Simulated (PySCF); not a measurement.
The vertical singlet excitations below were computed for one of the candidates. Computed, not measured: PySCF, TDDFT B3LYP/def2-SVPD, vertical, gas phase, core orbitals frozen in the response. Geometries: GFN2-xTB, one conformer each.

```json
{"state": "S1", "E (eV)": "7.46", "f": "0.011", "main configurations (H = HOMO, L = LUMO)": "H→L (94%)"}
{"state": "S2", "E (eV)": "7.74", "f": "0.0012", "main configurations (H = HOMO, L = LUMO)": "H-1→L (91%)"}
{"state": "S3", "E (eV)": "7.85", "f": "0.0087", "main configurations (H = HOMO, L = LUMO)": "H→L+2 (84%), H→L+1 (14%)"}
{"state": "S4", "E (eV)": "7.87", "f": "0.045", "main configurations (H = HOMO, L = LUMO)": "H→L+1 (81%), H→L+2 (13%)"}
{"state": "S5", "E (eV)": "8.08", "f": "0.0036", "main configurations (H = HOMO, L = LUMO)": "H→L+3 (96%)"}
{"state": "S6", "E (eV)": "8.14", "f": "0.010", "main configurations (H = HOMO, L = LUMO)": "H-1→L+2 (79%), H-1→L+1 (18%)"}
{"state": "S7", "E (eV)": "8.17", "f": "0.022", "main configurations (H = HOMO, L = LUMO)": "H-1→L+1 (73%), H-1→L+2 (18%)"}
{"state": "S8", "E (eV)": "8.38", "f": "0.037", "main configurations (H = HOMO, L = LUMO)": "H-1→L+3 (96%)"}
```

Triplets computed (Tamm–Dancoff): 7.34, 7.62, 7.74 eV.

Question: Which structure fits?
A. `C=C(C)CC`
B. `CCC1CC1`
C. `CN(C)N(C)C`
D. `C[C@H](N)CCN`

Answer: B. Its S1, at 7.46 eV, is the highest among the candidates; the nearest of the others has S1 at 6.43 eV. S1 is HOMO→LUMO (94%). Löwdin shares by element: HOMO carbon 77% or more (atoms not listed hold the other 23%); LUMO carbon 40% or more, hydrogen 6% or more (atoms not listed hold the other 54%). At the same level the other candidates give, for their lowest levels:
- `C=C(C)CC`: 6.43 eV (f 0.027); 7.05 eV (f 0.284); 7.31 eV (f 0.015); 7.38 eV (f 0.036); 7.73 eV (f 0.087); T1 4.47 eV; HOMO -6.86, LUMO 0.22 eV
- `C[C@H](N)CCN`: 6.06 eV (f 0.004); 6.07 eV (f 0.041); 6.55 eV (f 0.004); 6.60 eV (f 0.003); 6.88 eV (f 0.004); T1 5.79 eV; HOMO -6.61, LUMO 0.45 eV
- `CN(C)N(C)C`: 5.45 eV (f 0.003); 5.73 eV (f 0.008); 6.20 eV (f 0.015); 6.38 eV (f 0.000); 6.42 eV (f 0.011); T1 5.35 eV; HOMO -5.90, LUMO 0.42 eV

Shape of the structure used: `[CH3:1][CH2:2][CH:3]1[CH2:4][CH2:5]1`: C1–C2–C3–C4 -84°.

Timing: 4 timed runs behind this (TDDFT B3LYP/def2-SVPD; inputs of 15 to 18 atoms) took 15 to 82 s of wall time each, on one thread of AMD EPYC 7R43 (where recorded). Some hosts were shared with other jobs.
